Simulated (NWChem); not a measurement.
Molecule: acetone (C3H6O); SMILES CC(C)=O

All runs: NWChem. Pople sets run with spherical d functions. Coordinates come from a PBE0/def2-SVP optimisation.

Question: Order these by “dipole (D)”, lowest first: B3LYP/3-21G; B3LYP/def2-SVPD; B3LYP/6-31G*; B3LYP/STO-3G.

Answer: B3LYP/STO-3G (1.74), B3LYP/3-21G (2.63), B3LYP/6-31G* (2.78), B3LYP/def2-SVPD (3.11)
